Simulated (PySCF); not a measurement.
**[BH4]− (SMILES [H][B-]([H])([H])[H]): QCISD(T)/STO-6G**

What is the energy change on altering one bond length of [BH4]− at QCISD(T)/STO-6G? The job is set up through a Python script.

Program for the calculation: PySCF 2.14.0.

10 further runs of the same task are left out: 1 that didn't finish, 9 set aside as unsound or not needed.

### 1 The system as given

[BH4]−: 5 atoms, total charge -1, spin state singlet. As SMILES, `[H][B-]([H])([H])[H]`. Geometry: relaxed at GFN2-xTB.

Bond lengths: B1–H2 1.229 Å, B1–H3 1.229 Å, B1–H4 1.229 Å, B1–H5 1.229 Å. Angles: H2–B1–H3 109.5°, H2–B1–H4 109.5°, H2–B1–H5 109.5°, H3–B1–H4 109.5°, H3–B1–H5 109.5°, H4–B1–H5 109.5°.

### 2 A single-point energy at QCISD(T)/STO-6G

calc.py

```python
from pyscf import gto, cc

molecule = gto.M(
    atom='''
B    0.000000  -0.000190  -0.000050
H    0.011880  -0.020580   1.229120
H    1.154650   0.011840  -0.420810
H   -0.587600   1.007810  -0.387560
H   -0.578930  -0.998880  -0.420690
''',
    charge=-1,
    max_memory=1860,
    basis='sto-6g',
    verbose=3,
    spin=0,
)

myscf = molecule.RHF()
myscf.conv_tol = 1e-10
myscf.kernel()
if not myscf.converged:
    myscf = myscf.newton().run(myscf.mo_coeff, myscf.mo_occ)

mycc = cc.QCISD(myscf, frozen=1)
mycc.kernel()
e_t = mycc.qcisd_t()
e_tot = mycc.e_tot + e_t
print('E = %.10f Eh' % e_tot)
```

The run is started by

```bash
$ OMP_NUM_THREADS=1 python calc.py
```

Output:

```text
converged SCF energy = -26.812694926634
E(QCISD) = -26.88152601437525  E_corr = -0.06883108774125769
QCISD(T) correction = -0.000170004430631778
E = -26.8816960188 Eh
```

Wall time 0.62 s (1 thread of Arm Neoverse V2, shared host); peak memory 0.12 GiB.

### 3 The distorted shape, same level

calc.py

```python
from pyscf import gto, cc

mol = gto.Mole()
mol.atom = '''
B      0.470091    -0.806609     0.309965
H      0.481971    -0.826999     1.539135
H      1.624741    -0.794579    -0.110795
H     -0.587600     1.007810    -0.387560
H     -0.108839    -1.805299    -0.110675
'''
mol.basis = 'sto-6g'
mol.verbose = 4
mol.max_memory = 1860
mol.charge = -1
mol.build()

mf = mol.RHF()
mf.conv_tol = 1e-10
mf.kernel()
if not mf.converged:
    mf = mf.newton().run(mf.mo_coeff, mf.mo_occ)

mycc = cc.QCISD(mf, frozen=1)
mycc.kernel()
e_t = mycc.qcisd_t()
e_final = mycc.e_tot + e_t
print('Final energy', e_final)
```

The run is started by

```bash
$ OMP_NUM_THREADS=1 python calc.py
```

Output:

```text
PySCF version 2.14.0

[INPUT] num. atoms = 5
[INPUT] num. electrons = 10
[INPUT] charge = -1
[INPUT] spin (= nelec alpha-beta = 2S) = 0
[INPUT] symmetry False subgroup None
[INPUT] Mole.unit = angstrom
[INPUT] Symbol           X                Y                Z      unit          X                Y                Z       unit  Magmom
[INPUT]  1 B      0.470091000000  -0.806609000000   0.309965000000 AA    0.888343243623  -1.524270099609   0.585748958201 Bohr   0.0
[INPUT]  2 H      0.481971000000  -0.826999000000   1.539135000000 AA    0.910793189983  -1.562801615289   2.908543618732 Bohr   0.0
[INPUT]  3 H      1.624741000000  -0.794579000000  -0.110795000000 AA    3.070315513352  -1.501536694331  -0.209372205971 Bohr   0.0
[INPUT]  4 H     -0.587600000000   1.007810000000  -0.387560000000 AA   -1.110403070794   1.904484885598  -0.732382256836 Bohr   0.0
[INPUT]  5 H     -0.108839000000  -1.805299000000  -0.110675000000 AA   -0.205675901672  -3.411520682951  -0.209145438836 Bohr   0.0

nuclear repulsion = 8.99895651817189
number of shells = 7
number of NR pGTOs = 54
number of NR cGTOs = 9
basis = sto-6g
ecp = {}

******** <class 'pyscf.scf.hf.RHF'> ********
method = RHF
initial guess = minao
damping factor = 0
level_shift factor = 0
DIIS = <class 'pyscf.scf.diis.CDIIS'>
diis_start_cycle = 1
diis_space = 8
diis_damp = 0
SCF conv_tol = 1e-10
SCF conv_tol_grad = None
SCF max_cycles = 50
direct_scf = True
direct_scf_tol = 1e-13
Set gradient conv threshold to 1e-05
Initial guess from minao.
init E= -26.2472010571071
  HOMO = -0.154258063113058  LUMO = 0.150606686138051  gap/eV = 8.29579
cycle= 1 E= -26.6094515427736  delta_E= -0.362  |g|= 0.168  |ddm|= 2.04
  HOMO = 0.0930473708030861  LUMO = 0.57043847831339  gap/eV = 12.99047
cycle= 2 E= -26.6268284537057  delta_E= -0.0174  |g|= 0.0471  |ddm|= 0.308
  HOMO = 0.0621929430199288  LUMO = 0.571387178104031  gap/eV = 13.85588
cycle= 3 E= -26.6280690622208  delta_E= -0.00124  |g|= 0.00896  |ddm|= 0.0959
  HOMO = 0.0649624642665925  LUMO = 0.567598900519457  gap/eV = 13.67743
cycle= 4 E= -26.6281030815909  delta_E= -3.4e-05  |g|= 0.00118  |ddm|= 0.0133
  HOMO = 0.0663000012797873  LUMO = 0.568123373970683  gap/eV = 13.65531
cycle= 5 E= -26.6281040388797  delta_E= -9.57e-07  |g|= 5.4e-05  |ddm|= 0.0026
  HOMO = 0.0662197389816455  LUMO = 0.568151555638402  gap/eV = 13.65826
cycle= 6 E= -26.6281040403214  delta_E= -1.44e-09  |g|= 5.07e-06  |ddm|= 9.29e-05
  HOMO = 0.0662248998107133  LUMO = 0.568146146107048  gap/eV = 13.65797
cycle= 7 E= -26.6281040403379  delta_E= -1.65e-11  |g|= 4.13e-07  |ddm|= 1.25e-05
  HOMO = 0.0662248078484134  LUMO = 0.568146033642105  gap/eV = 13.65797
Extra cycle  E= -26.628104040338  delta_E= -7.82e-14  |g|= 9.66e-08  |ddm|= 7.17e-07
converged SCF energy = -26.628104040338

******** <class 'pyscf.cc.qcisd.QCISD'> ********
QCISD nocc = 4, nmo = 8
frozen orbitals 1
max_cycle = 50
direct = 0
conv_tol = 1e-07
conv_tol_normt = 1e-05
diis_space = 6
diis_start_cycle = 0
diis_start_energy_diff = 1e+09
Init t2, MP2 energy = -26.6970260068253  E_corr(MP2) -0.0689219664873367
Init E_corr(QCISD) = -0.0689219664873414
cycle = 1  E_corr(QCISD) = -0.0870228080061906  dE = -0.0181008415  norm(t1,t2) = 0.0853215
cycle = 2  E_corr(QCISD) = -0.0968271822839735  dE = -0.00980437428  norm(t1,t2) = 0.0458048
cycle = 3  E_corr(QCISD) = -0.106237937391645  dE = -0.00941075511  norm(t1,t2) = 0.0255129
cycle = 4  E_corr(QCISD) = -0.106354750873018  dE = -0.000116813481  norm(t1,t2) = 0.00285795
cycle = 5  E_corr(QCISD) = -0.106095341561948  dE = 0.000259409311  norm(t1,t2) = 0.00104361
cycle = 6  E_corr(QCISD) = -0.106174587458047  dE = -7.92458961e-05  norm(t1,t2) = 0.000208398
cycle = 7  E_corr(QCISD) = -0.106154646275849  dE = 1.99411822e-05  norm(t1,t2) = 8.42917e-05
cycle = 8  E_corr(QCISD) = -0.106157876741496  dE = -3.23046565e-06  norm(t1,t2) = 1.02236e-05
cycle = 9  E_corr(QCISD) = -0.106158079196425  dE = -2.02454929e-07  norm(t1,t2) = 2.34703e-06
cycle = 10  E_corr(QCISD) = -0.106158145496796  dE = -6.63003706e-08  norm(t1,t2) = 5.92071e-07
QCISD converged
E(QCISD) = -26.73426218583478  E_corr = -0.1061581454967959
QCISD(T) correction = -0.000906543475531455
Final energy -26.735168729310313
```

Run time: 0.66 s. Hardware: 1 thread of Arm Neoverse V2, shared host; peak memory 0.12 GiB.

### 4 Summary of results

Level: QCISD(T)/STO-6G, 1 core orbital frozen.

| quantity | value |
| --- | --- |
| first shape: total energy | -26.88170 Eh |
| first shape: HOMO energy (Hartree–Fock orbitals) | -2.28 eV |
| first shape: LUMO energy (Hartree–Fock orbitals) | 28.38 eV |
| first shape: HOMO–LUMO gap (to an unbound level, set by the basis) | 30.65 eV |
| first shape: correlation energy (1 core orbital frozen) | -69.0 mEh |
| first shape: (T) correction | -0.17 mEh |
| first shape: T1 diagnostic | 0.005 |
| distorted shape: total energy | -26.73517 Eh |
| distorted shape: HOMO energy (Hartree–Fock orbitals) | 1.80 eV |
| distorted shape: LUMO energy (Hartree–Fock orbitals) | 15.46 eV |
| distorted shape: HOMO–LUMO gap (to an unbound level, set by the basis) | 13.66 eV |
| distorted shape: correlation energy (1 core orbital frozen) | -107.1 mEh |
| distorted shape: (T) correction | -0.91 mEh |
| distorted shape: T1 diagnostic | 0.044 |
| energy change with the B1–H4 bond stretched from 1.229 to 2.213 Å | 3.987 eV |

With the B1–H4 bond stretched from 1.229 to 2.213 Å the energy rises by 3.99 eV (385 kJ/mol). The first shape isn't relaxed at this level, so the change isn't measured from a minimum. The minimal basis adds a large error of its own. The triples (first shape) make up 0.2 % of the correlation energy. The T1 diagnostic (distorted shape) of 0.044 is above the customary mark for such species, so a single reference may not serve. The triples (distorted shape) make up 0.8 % of the correlation energy. The HOMO (distorted shape) lies at positive energy, 1.80 eV: the electron is unbound at this level or held by a compact basis; values depend on the basis.
